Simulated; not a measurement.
How the smallest direct gap on the k points sampled of trigonal Te moves with the method

No measured gap is used here.

All levels are at the same measured cell.

Q: Put these levels in order of the smallest direct gap on the k points sampled that they give for trigonal Te, smallest first: G0W0@HSE06, LDA, r²SCAN.

A: LDA (0.13 eV), r²SCAN (0.35 eV), G0W0@HSE06 (about 0.6 eV)

Computed values are for a static lattice. Spin–orbit coupling is included only where a level's name says +SOC; with heavier elements it mostly lowers gaps and can invert bands.  G0W0@HSE06: GW on a hybrid start was not checked against another program. Values are at the measured cell (atoms relaxed with PBEsol). Cutoffs differ between the levels. The program's density-functional and Hartree–Fock values are scalar-relativistic unless marked +SOC, with PAW data made under PBE.
